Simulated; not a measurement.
A nudged elastic band was laid between two geometries of H$_{4}$OSi (6 atoms, charge 0, multiplicity 1).

All numbers below come from RKS B3LYP-D4/def2-SVP.

| Quantity | Value |
| --- | --- |
| movable images | 7 |
| climbing image | yes |
| spring | 5.0 eV/Å² |
| optimiser | quadratic models (default) |
| start path | IDPP |
| force threshold | 0.03 eV/Å |
| iteration limit | 60 |
| end points | relaxed |

Image 0:

```xyz
6
Properties=species:S:1:pos:R:3
O 0.647 -1.046 0.426
Si -0.036 0.348 -0.188
H 0.070 -1.645 0.913
H -1.133 0.054 -1.161
H 1.058 1.075 -0.881
H -0.606 1.214 0.890
```

Image 8:

```xyz
6
Properties=species:S:1:pos:R:3
O 0.139 -1.252 0.328
Si -0.151 0.302 -0.209
H 0.773 -1.362 1.046
H -1.142 0.181 -1.309
H 1.090 0.956 -0.726
H -0.708 1.174 0.870
```

**Question.** Which bonds break or form, and what moves?

**Answer.** No bond is made or broken. The dihedral H3–O1–Si2–H6 goes from 61 to -61°. The two ends are copies of one structure, up to a mirror image or an exchange of like atoms.

**Question.** Give the energies along the band, and the barrier.

**Answer.** The forces met the threshold. The highest image is number 4 of 0 to 8, 0.6 kcal/mol above the ends, which have the same energy within 2 meV. A vibrational analysis at the climbing image gives one clearly imaginary mode, 230i cm⁻¹: a first-order saddle point.

```json
{"image": "0", "path coordinate (Å)": "0.00", "energy (kcal/mol)": "0.0", "dihedral H3–O1–Si2–H6 (°)": "61"}
{"image": "1", "path coordinate (Å)": "0.15", "energy (kcal/mol)": "0.1", "dihedral H3–O1–Si2–H6 (°)": "47"}
{"image": "2", "path coordinate (Å)": "0.31", "energy (kcal/mol)": "0.3", "dihedral H3–O1–Si2–H6 (°)": "32"}
{"image": "3", "path coordinate (Å)": "0.46", "energy (kcal/mol)": "0.5", "dihedral H3–O1–Si2–H6 (°)": "16"}
{"image": "4", "path coordinate (Å)": "0.62", "energy (kcal/mol)": "0.6", "dihedral H3–O1–Si2–H6 (°)": "0"}
{"image": "5", "path coordinate (Å)": "0.77", "energy (kcal/mol)": "0.5", "dihedral H3–O1–Si2–H6 (°)": "-16"}
{"image": "6", "path coordinate (Å)": "0.93", "energy (kcal/mol)": "0.3", "dihedral H3–O1–Si2–H6 (°)": "-32"}
{"image": "7", "path coordinate (Å)": "1.08", "energy (kcal/mol)": "0.1", "dihedral H3–O1–Si2–H6 (°)": "-47"}
{"image": "8", "path coordinate (Å)": "1.24", "energy (kcal/mol)": "0.0", "dihedral H3–O1–Si2–H6 (°)": "-61"}
```

**Question.** What is the geometry of the highest image?

**Answer.** 
```xyz
6
Properties=species:S:1:pos:R:3
O 0.435 -1.208 0.234
Si -0.073 0.311 -0.236
H 0.322 -1.445 1.160
H -1.119 0.199 -1.291
H 1.072 1.084 -0.797
H -0.638 1.059 0.931
```

**Question.** What are the harmonic wavenumbers there?

**Answer.** 230i, 636, 745, 834, 914, 943, 965, 1022, 2196, 2223, 2231, 3900 cm⁻¹.

The band took 7 iterations and about 40 core-seconds.

Time of the run: 40 s on 1 CPU thread of a shared host.
